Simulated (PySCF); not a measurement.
ClF, charge +2, singlet, at a GFN2-xTB geometry of the parent state (a state made from the parent by changing its charge). With two electrons in the π* pair, as in O₂, the ground state of this ion is expected to be a triplet. The closed-shell singlet run here puts both in one π* orbital, an excited state that breaks the axial symmetry.

The PySCF input:
```python
from pyscf import gto, scf

mol = gto.M(
    atom='''
F    -0.000000   -0.000000   -1.046101
Cl    0.000000    0.000000    0.553818
''',
    basis='def2-svp',
    charge=2,
    spin=0,
    verbose=4,
)

mf = scf.RHF(mol)
mf.kernel()
mf.analyze()
```

### Question
What does this run give for the nuclear repulsion energy, HOMO energy, total energy, number of basis functions?

### Answer

- nuclear repulsion energy = 50.6051 Eh
- HOMO energy = -34.74 eV
- total energy = -557.2437 Eh
- number of basis functions = 32
